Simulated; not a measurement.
Two structures of C$_{2}$H$_{6}$O$_{3}$, singlet, reached by relaxing down either side of one saddle point (PBE0-D4/def2-TZVP). Energies are electronic, without zero-point energy. Basis: def2-TZVPP and def2-QZVPP; cores frozen in the correlated methods. Extrapolation: Hartree–Fock as exp(−7.88 √X), correlation as X^−2.97. First:

H1  (0.144, 0.680, -1.285)
O2  (0.163, -0.278, -1.034)
C3  (-0.075, -0.366, 0.267)
C4  (-0.081, -1.779, 0.758)
O5  (-0.269, 0.598, 0.979)
H6  (-0.205, 2.135, -0.130)
O7  (-0.080, 2.392, -1.063)
H8  (-0.873, -2.334, 0.253)
H9  (-0.240, -1.797, 1.833)
H10  (0.864, -2.262, 0.504)
H11  (0.651, 3.013, -1.081)
(Å)

Second:

```xyz
11
angstrom
H -0.2400 1.5699 -1.4476
O -0.3397 -0.2903 -1.0902
C -0.0832 -0.4437 0.0867
C -0.0905 -1.7711 0.7745
O 0.2304 0.5525 0.9021
H 0.2081 1.3949 0.3813
O -0.0639 2.4193 -1.0004
H -0.3145 -2.5582 0.0594
H -0.8388 -1.7632 1.5696
H 0.8783 -1.9491 1.2446
H 0.6536 2.8389 -1.4800
```

**Question.** Which bonds change from the first to the second?

**Answer.** C₂H₄O₂ (CC(=O)O) + H₂O → C₂H₄O₂ (CC(=O)O) + H₂O; bonds formed: H1–O7, O5–H6; bonds broken: H1–O2, H6–O7.

**Question.** Give the saddle point's structure and its height above each. (An estimate is asked for; the value comes from the calculation.)

**Answer.** By the calculation: 15.18 kcal/mol above the first and 15.18 kcal/mol above the second (CCSD(T) at an estimated basis limit (MP2 extrapolated from triple and quadruple zeta, plus CCSD(T) − MP2 in triple zeta)).
| atom | x (Å) | y (Å) | z (Å) |
| --- | --- | --- | --- |
| H1 | -0.0392 | 1.0521 | -1.3027 |
| O2 | -0.0327 | -0.1950 | -1.1236 |
| C3 | -0.0833 | -0.3081 | 0.1370 |
| C4 | -0.0699 | -1.6773 | 0.7314 |
| O5 | -0.1249 | 0.6949 | 0.9090 |
| H6 | -0.1033 | 1.6716 | 0.1151 |
| O7 | -0.1117 | 2.1661 | -0.9480 |
| H8 | -0.6626 | -2.3560 | 0.1195 |
| H9 | -0.4326 | -1.6551 | 1.7566 |
| H10 | 0.9603 | -2.0429 | 0.7290 |
| H11 | 0.7000 | 2.6496 | -1.1235 |

No T1 diagnostic of these runs exceeds 0.016.

For scale, one of the runs: CCSD(T)/def2-TZVPP, 239 basis functions, launched by `dft run in.yaml --threads 4 --pin off --events-out ev --progress --plain --max-ram 9574MiB`. Hardware: 4 CPU threads of an AMD EPYC 9R45, shared host. Wall time 43 s; peak host memory 5.1 GiB.
